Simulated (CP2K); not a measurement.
# [C3H4F2]+ (SMILES [CH2][CH+]C(F)F), step by step

Aim: a structure relaxation (doublet [C3H4F2]+, GFN1-xTB), then energy and gradient (quartet [C3H4F2]+, GFN1-xTB), then a geometry optimisation (quartet [C3H4F2]+, GFN1-xTB), then energy and forces (doublet [C3H4F2]+, GFN1-xTB) of C3H4F2 and its partners. 

Program for the calculation: CP2K 2026.2.

## 1. Starting point

[C3H4F2]+ has 9 atoms, charge +1, and is taken as a doublet. As SMILES, `[CH2][CH+]C(F)F`. Geometry: relaxed at GFN2-xTB. The run starts from this shape.

Bond lengths: C1–C2 1.322 Å, C2–C3 1.526 Å, C3–F4 1.323 Å, C3–F5 1.320 Å, C1–H6 1.088 Å, C1–H7 1.091 Å, C2–H8 1.091 Å, C3–H9 1.129 Å. Some angles: C1–C2–C3 124.5°, C2–C3–F4 113.9°, C2–C3–F5 113.5°, F4–C3–F5 109.2°, C1–C2–H8 124.3°, C3–C2–H8 111.2°, C2–C1–H6 125.6°, C2–C1–H7 121.1°, C2–C3–H9 103.3°, F4–C3–H9 108.5°.

## 2. A structure relaxation at GFN1-xTB (run 1)

Input file molecule.xyz:

```xyz
9

C      0.690090    -0.202090     1.210050
C      0.535000     0.214820    -0.034680
C     -0.749130     0.057690    -0.844790
F     -1.487920    -0.978200    -0.481770
F     -0.547020     0.010950    -2.148120
H     -0.113530    -0.454490     1.898810
H      1.683960    -0.370800     1.627580
H      1.308630     0.719020    -0.615400
H     -1.320080     1.003090    -0.611670
```

Input file job.inp:

```
&GLOBAL
    PROJECT_NAME job
    RUN_TYPE GEO_OPT
    PRINT_LEVEL LOW
&END GLOBAL

&FORCE_EVAL
    METHOD QUICKSTEP
    &DFT
        CHARGE 1
        MULTIPLICITY 2
        UNRESTRICTED_KOHN_SHAM T
        &QS
            METHOD XTB
            EPS_DEFAULT 1.0E-10
            &XTB
                GFN_TYPE 1
                CHECK_ATOMIC_CHARGES F
            &END XTB
        &END QS
        &POISSON
            PERIODIC NONE
            POISSON_SOLVER ANALYTIC
        &END POISSON
        &SCF
            SCF_GUESS ATOMIC
            EPS_SCF 1.0E-07
            MAX_SCF 100
            ADDED_MOS 2
            &DIAGONALIZATION
                ALGORITHM STANDARD
            &END DIAGONALIZATION
            &MIXING
                METHOD BROYDEN_MIXING
                ALPHA 0.4
                NBUFFER 8
            &END MIXING
            &SMEAR ON
                METHOD FERMI_DIRAC
                ELECTRONIC_TEMPERATURE [K] 300
            &END SMEAR
        &END SCF
        &PRINT
            &MOMENTS
                PERIODIC F
                REFERENCE COM
                MAX_MOMENT 1
            &END MOMENTS
            &MULLIKEN OFF
            &END MULLIKEN
            &HIRSHFELD OFF
            &END HIRSHFELD
        &END PRINT
    &END DFT
    &SUBSYS
        &CELL
            ABC [angstrom] 11.2 10 12
            PERIODIC NONE
        &END CELL
        &TOPOLOGY
            COORD_FILE_NAME molecule.xyz
            COORD_FILE_FORMAT XYZ
            &CENTER_COORDINATES
            &END CENTER_COORDINATES
        &END TOPOLOGY
    &END SUBSYS
&END FORCE_EVAL

&MOTION
    &GEO_OPT
        OPTIMIZER LBFGS
        MAX_ITER 100
        MAX_FORCE 4.5E-04
        RMS_FORCE 3.0E-04
    &END GEO_OPT
    &PRINT
        &TRAJECTORY
            &EACH
                GEO_OPT 1
            &END EACH
        &END TRAJECTORY
        &FORCES ON
            &EACH
                GEO_OPT 1
            &END EACH
        &END FORCES
        &RESTART OFF
        &END RESTART
        &RESTART_HISTORY OFF
        &END RESTART_HISTORY
    &END PRINT
&END MOTION
```

Started as:

```
$ OMP_NUM_THREADS=1 cp2k.psmp job.inp > job.out
```

Output:

```text
CP2K| version string:                                       CP2K version 2026.2
 CP2K| Input file name                                                   job.inp

[... 159 lines left out ...]
  Total energy:                                               -18.16009568262950
[... 252 lines left out ...]
 OPT| Convergence limit for RMS gradient                            0.0003000000
[... 328 lines left out ...]
 OPT| Convergence limit for RMS step size                           0.0015000000
[... 218 lines left out ...]
 TB_DIPOLE| Derivative [a.u.]       0.00000000       0.00000000       0.00000000
[... 229 lines left out ...]
 TB_DIPOLE| Dipole type                                             non-periodic
[... 228 lines left out ...]
  Electronic entropic energy:                                  -0.00131704147593
[... 217 lines left out ...]
  Repulsive potential energy:                                   0.14344696820528
[... 154 lines left out ...]
 OPT| RMS gradient is converged                                              YES
[... 245 lines left out ...]
 TB_DIPOLE| Derivative [a.u.]       0.00000000       0.00000000       0.00000000
[... 29 lines left out ...]
 -------------------------------------------------------------------------------
```

Run time: 2.3 s. Hardware: 1 thread of Arm Neoverse V1, shared host.

## 3. The quartet: energy and gradient at GFN1-xTB (run 2)

Input file molecule.xyz:

```xyz
9

C      6.188409     4.782923     7.337341
C      6.032339     5.205836     6.074983
C      4.757785     5.035585     5.281437
F      4.018924     4.017403     5.665713
F      4.959315     4.992882     3.984807
H      5.369779     4.536496     8.007707
H      7.185294     4.605537     7.739807
H      6.805602     5.728793     5.513202
H      4.200373     5.982529     5.516909
```

Input file gas.inp:

```
&GLOBAL
  PROJECT gas
  RUN_TYPE ENERGY_FORCE
  PRINT_LEVEL MEDIUM
&END GLOBAL

&FORCE_EVAL
  METHOD Quickstep
  &DFT
    CHARGE 1
    MULTIPLICITY 4
    UKS T
    &QS
      METHOD XTB
      EPS_DEFAULT 1.0E-10
      &XTB
        GFN_TYPE 1
        CHECK_ATOMIC_CHARGES F
      &END XTB
    &END QS
    &POISSON
      PERIODIC NONE
      POISSON_SOLVER ANALYTIC
    &END POISSON
    &SCF
      SCF_GUESS ATOMIC
      EPS_SCF 1.0E-07
      MAX_SCF 30
      &OT
        MINIMIZER CG
        PRECONDITIONER FULL_ALL
      &END OT
      &OUTER_SCF
        EPS_SCF 1.0E-07
        MAX_SCF 5
      &END OUTER_SCF
    &END SCF
    &PRINT
      &MOMENTS
        PERIODIC F
        REFERENCE COM
        MAX_MOMENT 1
      &END MOMENTS
      &MO_CUBES
        NLUMO 3
        NHOMO -1
        WRITE_CUBE F
      &END MO_CUBES
      &HIRSHFELD OFF
      &END HIRSHFELD
    &END PRINT
  &END DFT
  &SUBSYS
    &CELL
      ABC 11.2 10 12
      PERIODIC NONE
    &END CELL
    &TOPOLOGY
      COORD_FILE_NAME molecule.xyz
      COORD_FILE_FORMAT XYZ
      &CENTER_COORDINATES
      &END CENTER_COORDINATES
    &END TOPOLOGY
  &END SUBSYS
  &PRINT
    &FORCES ON
    &END FORCES
  &END PRINT
&END FORCE_EVAL
```

Started as:

```
$ OMP_NUM_THREADS=1 cp2k.psmp -i gas.inp > gas.out 2>&1
```

Output:

```text
CP2K| version string:                                       CP2K version 2026.2
 CP2K| Input file name                                                   gas.inp

[... 52 lines left out ...]
 xTB| tblite SCC mixer weight factor:                                  1.000E-02
[... 154 lines left out ...]
  Core Hamiltonian energy:                                    -18.25483903025805
[... 2 lines left out ...]
  DFTB3 3rd order energy:                                       0.00427923358696
[... 5 lines left out ...]
  outer SCF iter =    1 RMS gradient =   0.63E-07 energy =        -17.9490499587
[... 13 lines left out ...]
 TB_DIPOLE| Ref. Point [Bohr]       9.63688586       9.02140438      10.53434758
[... 2 lines left out ...]
 TB_DIPOLE| Derivative [a.u.]       0.00000000       0.00000000       0.00000000
[... 76 lines left out ...]
 -------------------------------------------------------------------------------
```

Run time: 0.91 s. Hardware: 1 thread of Arm Neoverse V1, shared host.

## 4. The quartet: a structure relaxation at GFN1-xTB (run 3)

molecule.xyz is that of step 3.

Input file qs.inp:

```
&GLOBAL
 PROJECT_NAME qs
 RUN_TYPE GEO_OPT
 PRINT_LEVEL LOW
&END GLOBAL
&FORCE_EVAL
 METHOD Quickstep
 &DFT
  CHARGE 1
  MULTIPLICITY 4
  UNRESTRICTED_KOHN_SHAM T
  &QS
   METHOD XTB
   EPS_DEFAULT 1.0E-10
   &XTB
    GFN_TYPE 1
    CHECK_ATOMIC_CHARGES F
   &END XTB
  &END QS
  &POISSON
   PERIODIC NONE
   POISSON_SOLVER ANALYTIC
  &END POISSON
  &SCF
   SCF_GUESS ATOMIC
   EPS_SCF 1.0E-07
   MAX_SCF 30
   &OT
    MINIMIZER CG
    PRECONDITIONER FULL_ALL
   &END OT
   &OUTER_SCF
    EPS_SCF 1.0E-07
    MAX_SCF 5
   &END OUTER_SCF
  &END SCF
  &PRINT
   &MOMENTS
    PERIODIC F
    REFERENCE COM
    MAX_MOMENT 1
   &END MOMENTS
   &MULLIKEN OFF
   &END MULLIKEN
   &HIRSHFELD OFF
   &END HIRSHFELD
  &END PRINT
 &END DFT
 &SUBSYS
  &CELL
   ABC 11.2 10 12
   PERIODIC NONE
  &END CELL
  &TOPOLOGY
   COORD_FILE_NAME molecule.xyz
   COORD_FILE_FORMAT XYZ
   &CENTER_COORDINATES
   &END CENTER_COORDINATES
  &END TOPOLOGY
 &END SUBSYS
&END FORCE_EVAL
&MOTION
 &GEO_OPT
  OPTIMIZER LBFGS
  MAX_ITER 100
  MAX_FORCE 4.5E-04
  RMS_FORCE 3.0E-04
 &END GEO_OPT
 &PRINT
  &TRAJECTORY
   &EACH
    GEO_OPT 1
   &END EACH
  &END TRAJECTORY
  &FORCES ON
   &EACH
    GEO_OPT 1
   &END EACH
  &END FORCES
  &RESTART OFF
  &END RESTART
  &RESTART_HISTORY OFF
  &END RESTART_HISTORY
 &END PRINT
&END MOTION
```

Started as:

```
$ OMP_NUM_THREADS=1 cp2k.psmp -i qs.inp -o qs.out
```

Output:

```text
CP2K| version string:                                       CP2K version 2026.2
 CP2K| Input file name                                                    qs.inp

[... 119 lines left out ...]
 TB_DIPOLE| Derivative [a.u.]       0.00000000       0.00000000       0.00000000
[... 294 lines left out ...]
 TB_DIPOLE| Ref. Point [Bohr]       9.64003949       9.01722579      10.53219284
[... 272 lines left out ...]
 TB_DIPOLE| Derivative [a.u.]       0.00000000       0.00000000       0.00000000
[... 285 lines left out ...]
 OPT| Maximum step size is converged                                          NO
[... 267 lines left out ...]
 OPT| Convergence limit for RMS gradient                            0.0003000000
[... 314 lines left out ...]
  *** SCF run converged in    10 steps ***
[... 254 lines left out ...]
 TB_DIPOLE| Moment [Debye]          2.16266921       3.44476109       2.30694839
[... 285 lines left out ...]
 OPT| Convergence limit for maximum step size                       0.0030000000
[... 264 lines left out ...]
 TB_DIPOLE| Derivative [a.u.]       0.00000000       0.00000000       0.00000000
[... 29 lines left out ...]
 -------------------------------------------------------------------------------
```

Wall time 22 s (1 thread of Arm Neoverse V1, shared host).

The path in brief:

| step | energy from the first frame kept (eV) | largest force (eV/Å) |
| --- | --- | --- |
| 1 | 0.0000 | 1.7679 |
| 4 | -0.1791 | 0.5179 |
| 7 | -0.2393 | 0.3304 |
| 10 | -0.3044 | 0.5580 |
| 13 | -0.4691 | 0.5922 |
| 16 | -0.5638 | 0.7448 |
| 19 | -0.6158 | 0.4720 |
| 22 | -0.6836 | 1.5519 |
| 25 | -0.7415 | 0.2458 |
| 28 | -0.7996 | 0.8857 |
| 31 | -0.8442 | 0.4304 |
| 34 | -0.8658 | 0.1294 |
| 37 | -0.8733 | 0.1072 |
| 40 | -0.8769 | 0.1513 |
| 43 | -0.8884 | 0.1901 |
| 46 | -0.8931 | 0.0826 |
| 49 | -0.9042 | 0.1267 |
| 52 | -0.9139 | 0.1667 |
| 55 | -0.9243 | 0.1316 |
| 58 | -0.9279 | 0.0540 |
| 61 | -0.9304 | 0.0740 |
| 64 | -0.9321 | 0.1401 |
| 67 | -0.9340 | 0.0493 |
| 70 | -0.9343 | 0.0190 |
| 73 | -0.9344 | 0.0069 |
| 74 | -0.9344 | 0.0069 |

After the run. Bond lengths: C1–C2 1.448 Å, C2–C3 1.504 Å, C3–F4 1.309 Å, C3–F5 1.322 Å, C1–H6 1.093 Å, C1–H7 1.089 Å, C2–H8 1.091 Å, C3–H9 1.129 Å. Some angles: C1–C2–C3 116.2°, C2–C3–F4 114.6°, C2–C3–F5 113.8°, F4–C3–F5 109.5°, C1–C2–H8 119.0°, C3–C2–H8 119.0°, C2–C1–H6 114.5°, C2–C1–H7 119.2°, C2–C3–H9 103.3°, F4–C3–H9 108.1°.

## 5. Energy and gradient at GFN1-xTB (run 4)

Input file molecule.xyz:

```xyz
9

C      6.226943     4.599307     7.266386
C      5.685370     5.537022     6.305044
C      4.744503     4.967740     5.279669
F      3.750360     4.276955     5.777689
F      5.346543     4.260528     4.339314
H      6.005739     4.841249     8.308729
H      7.161670     4.088381     7.041692
H      6.259134     6.430833     6.056935
H      4.318576     5.886275     4.780133
```

Input file molecule.inp:

```
&GLOBAL
   PROJECT molecule
   RUN_TYPE ENERGY_FORCE
   PRINT_LEVEL MEDIUM
&END GLOBAL
&FORCE_EVAL
   METHOD QUICKSTEP
   &DFT
      CHARGE 1
      MULTIPLICITY 2
      SPIN_POLARIZED T
      &QS
         METHOD XTB
         EPS_DEFAULT 1.0E-10
         &XTB
            GFN_TYPE 1
            CHECK_ATOMIC_CHARGES F
         &END XTB
      &END QS
      &POISSON
         PERIODIC NONE
         POISSON_SOLVER ANALYTIC
      &END POISSON
      &SCF
         SCF_GUESS ATOMIC
         EPS_SCF 1.0E-07
         MAX_SCF 100
         ADDED_MOS 2
         &DIAGONALIZATION
            ALGORITHM STANDARD
         &END DIAGONALIZATION
         &MIXING
            METHOD BROYDEN_MIXING
            ALPHA 0.4
            NBUFFER 8
         &END MIXING
         &SMEAR ON
            METHOD FERMI_DIRAC
            ELECTRONIC_TEMPERATURE [K] 300
         &END SMEAR
      &END SCF
      &PRINT
         &MOMENTS
            PERIODIC F
            REFERENCE COM
            MAX_MOMENT 1
         &END MOMENTS
         &MO ON
            ENERGIES T
            OCCUPATION_NUMBERS T
            NDIGITS 6
            &EACH
               QS_SCF 0
            &END EACH
            ADD_LAST NUMERIC
         &END MO
         &HIRSHFELD OFF
         &END HIRSHFELD
      &END PRINT
   &END DFT
   &SUBSYS
      &CELL
         ABC 11.4 10.3 12
         PERIODIC NONE
      &END CELL
      &TOPOLOGY
         COORD_FILE_NAME molecule.xyz
         COORD_FILE_FORMAT XYZ
         &CENTER_COORDINATES
         &END CENTER_COORDINATES
      &END TOPOLOGY
   &END SUBSYS
   &PRINT
      &FORCES ON
      &END FORCES
   &END PRINT
&END FORCE_EVAL
```

Started as:

```
$ OMP_NUM_THREADS=1 cp2k.psmp -i molecule.inp > molecule.out 2>&1
```

Output:

```text
CP2K| version string:                                       CP2K version 2026.2
 CP2K| Input file name                                              molecule.inp

[... 50 lines left out ...]
 xTB| tblite SCC mixer min weight:                                     1.000E+00
[... 1 line left out ...]
 xTB| tblite SCC mixer weight factor:                                  1.000E-02
[... 244 lines left out ...]
  Core Hamiltonian energy:                                    -18.38913878798097
[... 1 line left out ...]
  Electronic energy:                                            0.17521234039117
[... 1 line left out ...]
  Dispersion energy:                                           -0.00216463541761
[... 2 lines left out ...]
  Fermi energy:                                                -0.66543127995831
[... 2 lines left out ...]
  Total energy (extrapolated to T->0):                        -18.09342750391141
[... 5 lines left out ...]
 *  \___/     SCF run NOT converged. To continue the calculation regardless,   *
 *    |             please set the keyword IGNORE_CONVERGENCE_FAILURE.         *
[... 5 lines left out ...]
 ===== Routine Calling Stack =====

            4 scf_env_do_scf
            3 qs_energies
            2 qs_forces
            1 CP2K

Program received signal SIGABRT: Process abort signal.

Backtrace for this error:
#0  0x52f3cadcf957 in ???
#1  0x52f3eb684cac in __pthread_kill_implementation
#2  0x52f3eb62bfb7 in raise
#3  0x52f3eb615d37 in abort
#4  0x52f3cb4a2d83 in ???
#5  0x52f3cb4a4297 in ???
#6  0x52f3cc3799ab in ???
#7  0x52f3cc383c7b in ???
#8  0x52f3cc1f555b in ???
#9  0x52f3cb084d13 in ???
#10  0x52f3cae7a0cf in ???
#11  0x52f3cb75745f in ???
#12  0x52f3cb759d0b in ???
#13  0x52f3cae70db3 in ???
#14  0x52f3cae6ef13 in ???
#15  0x52f3eb616573 in __libc_start_call_main
#16  0x52f3eb616657 in __libc_start_main_impl
#17  0x52f3cae6f06f in ???
#18  0xffffffffffffffff in ???
```

It took 0.5 s on 1 thread of Arm Neoverse V1, shared host.

The iterations ended before the threshold was met.

## 6. What came out

```
                                          quantity                                   value
                      quartet, run 2: total energy                            -17.94905 Eh
quartet, run 2: HOMO energy (highest over α and β)                               -14.54 eV
                 quartet, run 2: dispersion energy                            -5.68 kJ/mol
          quartet, run 2: largest force on an atom                              7.794 eV/Å
           quartet, run 3: total energy at the end                            -17.99982 Eh
                 quartet, run 3: dispersion energy                            -5.68 kJ/mol
                                   run 1, GFN1-xTB  no result (the spin typed was ignored)
                                   run 4, GFN1-xTB               no result (not converged)
```

In words: Mulliken charges (quartet, run 2) run from -0.12 on F4 to +0.50 on C3. The optimisation (quartet, run 3) took 73 steps and changed the energy by -1.382 eV. 2 of the 4 runs gave no usable result.
